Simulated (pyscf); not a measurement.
HO–Sn(Cl)(Cl)–Cl + H₂ → Cl–SnH(Cl)–Cl + H₂O, a four-centre exchange (singlet surface; O–Sn, H–H broken, H–Sn, H–O formed). Structures and frequencies: ωB97X-D3(BJ)/def2-SVP in PySCF. Energies in eV from the separated reactants.

Small-basis levels: PySCF, no dispersion term, spherical d functions. AM1 to PM7: differences of heats of formation from MOPAC. Cost: rough CPU time at the saddle relative to B3LYP/6-31G*+LANL2DZ, from one job on a shared machine.

| level | barrier | reaction energy | cost |
|---|---|---|---|
| HF/6-31G*+LANL2DZ | 2.18 | +0.10 | 0.1 |
| SVWN5/6-31G*+LANL2DZ | (withheld) | +0.38 | 1 |
| B3LYP/6-311+G**+LANL2DZ | 1.35 | -0.05 | 2 |
| B3LYP/def2-SVP | 1.23 | -0.08 | 2 |
| AM1 | 1.12 | -0.35 | – |
| PM6 | (withheld) | +0.99 | – |
| PM7 | 1.83 | +1.30 | – |
| ωB97M-D3(BJ)/def2-TZVP | (withheld) | -0.06 | – |

Question: Fill in the missing entries.

Answer: 
- SVWN5/6-31G*+LANL2DZ, barrier: 0.79
- PM6, barrier: 1.98
- ωB97M-D3(BJ)/def2-TZVP, barrier: 1.39

Against the last row the barrier runs from -0.60 (SVWN5/6-31G*+LANL2DZ) to +0.79 eV (HF/6-31G*+LANL2DZ). ωB97M-D3(BJ)/def2-TZVP has limits of its own. On the product side the descent ends in a bound adduct (not fully relaxed), 0.45 eV under the separated species and 1.84 eV under the saddle at ωB97X-D3(BJ)/def2-TZVP. One saddle was located; it need not be the lowest between these sides. Sn carries the def2 core potential in the def2 rows and the LANL2DZ one in the rows so labelled, without spin-orbit coupling.
